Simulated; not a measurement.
in.yaml

```yaml
crystal:
  periodic: [false, false, false]
  atoms:
    - {symbol: Mo, position_ang: [0.000000, 0.000000, 1.633933]}
    - {symbol: C, position_ang: [0.000000, 0.000000, -0.234867]}
    - {symbol: O, position_ang: [0.000000, 0.000000, -1.399067]}
basis:
  gaussian: {orbitals: def2-SVP}
total_charge: 1
magnetization: {spin_polarized: true, initial_magnetization: 3}
hamiltonian: {xc: {name: PBE}}
correlation: {method: rpa, electrons: outside_noble_gas}
```

```sh
$ dft run in.yaml --threads 1 --pin off --events-out ev --progress --plain --max-ram 4096MiB --backend cpu
```

The program prints:

```
599 factors; integrals over basis functions are off by at most 1.3e-3 eV
mean field evaluation 1: about -4893.2864 eV, gradient 7.9e1 eV
mean field evaluation 2: about -4893.2741 eV, gradient 7.9e1 eV
mean field evaluation 4: about -4917.2689 eV, gradient 3.1e1 eV
mean field evaluation 8: about -4924.0611 eV, gradient 1.5e0 eV
mean field evaluation 16: about -4924.0647 eV, gradient 1.1e-3 eV
mean field evaluation 32: about -4923.4061 eV, gradient 1.8e-6 eV
mean field evaluation 64: about -4923.5186 eV, gradient 6.7e-1 eV
mean field evaluation 96: about -4924.0646 eV, gradient 8.3e-3 eV
mean field evaluation 128: about -4923.7009 eV, gradient 4.2e0 eV
mean field evaluation 160: about -4924.0646 eV, gradient 1.1e-2 eV
mean field evaluation 192: about -4924.0064 eV, gradient 1.9e0 eV
mean field evaluation 224: about -4923.6598 eV, gradient 1.3e0 eV
mean field -4924.06466945 eV, -180.9560389515 hartree, gradient 3.4e-6 eV, S^2 3.768229; 9 other end points of the search recorded, 0 dependent functions left out
6 core orbitals not correlated: weight in the atoms' cores, before any rotation towards them, 0.998 or more for the frozen orbitals, at most 0.001 for the correlated occupied ones
reference -4893.25610090 eV, -179.8238449400 hartree; 9, 6 occupied and 44, 47 virtual orbitals, 599 factors
Total energy: -4909.94756127 eV, -180.4372447947 hartree
```

Ran on 1 thread of AMD EPYC 7R13, shared host: 21 s wall, 0.2 GiB peak host memory.
